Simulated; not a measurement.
# What a trial cell of Ti3Be relaxes into

Method: DFT PBE, scalar-relativistic, plane waves, PAW. Cutoff 420 eV, Γ-centred k mesh, Gaussian smearing, no spin polarisation in the final step.

The start puts Ti3Be on the BiF3 (D0_3) structure type (Fm-3m, No. 225), with Be in place of Bi, Ti in place of F, at a guessed volume.

```xyz
4
Lattice="0.0000 3.1691 3.1691 3.1691 0.0000 3.1691 3.1691 3.1691 0.0000" Properties=species:S:1:pos:R:3 pbc="T T T"
Ti    3.1691    3.1691    3.1691
Ti    1.5846    1.5846    1.5846
Ti    4.7537    4.7537    4.7537
Be    0.0000    0.0000    0.0000
```

Cell and atoms relax at zero pressure; the relaxation can't lower the symmetry of the start. After a coarse first stage the cell is made exact in the group found at 0.06 Å.

Formation energies are uncorrected and refer to the elements' standard structures at the same level.

Problem. What does it relax into?

Solution. It keeps Fm-3m (No. 225). The result has the BiF3 (D0_3) structure. Conventional cell: a = 6.215 Å. Around Ti on Wyckoff site b (1 atom of the primitive cell) lie 8 Ti at 2.69 Å and 6 Be at 3.11 Å; Ti on Wyckoff site c (2 atoms of the primitive cell) has 4 Be at 2.69 Å, 4 Ti at 2.69 Å and 6 Ti at 3.11 Å; Be is coordinated by 8 Ti at 2.69 Å and 6 Ti at 3.11 Å.

```cif
data_structure
_symmetry_space_group_name_H-M 'Fm-3m'
_symmetry_Int_Tables_number 225
_cell_length_a 6.2151
_cell_length_b 6.2151
_cell_length_c 6.2151
_cell_angle_alpha 90.000
_cell_angle_beta 90.000
_cell_angle_gamma 90.000
_cell_volume 240.08
loop_
_atom_site_label
_atom_site_type_symbol
_atom_site_symmetry_multiplicity
_atom_site_Wyckoff_symbol
_atom_site_fract_x
_atom_site_fract_y
_atom_site_fract_z
_atom_site_occupancy
Ti1 Ti 4 b 0.50000 0.00000 0.00000 1
Ti2 Ti 8 c 0.25000 0.75000 0.75000 1
Be1 Be 4 a 0.00000 0.00000 0.00000 1
```

Problem. What are its volume, energy, density and gap?

Solution. The volume per atom is 15.00 Å³, the density is 4.22 g/cm³ and the energy over the elements is 0.14 eV/atom. The gap on the 14×14×14 mesh is 0 eV (a metal).

The final run used a 14×14×14 mesh on its 4-atom cell and 0.10 eV smearing. For metals, differences of a few meV/atom aren't resolved. Symmetry constrained the relaxation, so the result can be a saddle point. The steps took of the order of 60 core-seconds in all.

Cost: 3 runs of about 1.1 core-minutes in all, on Arm Neoverse N1 (shared hosts).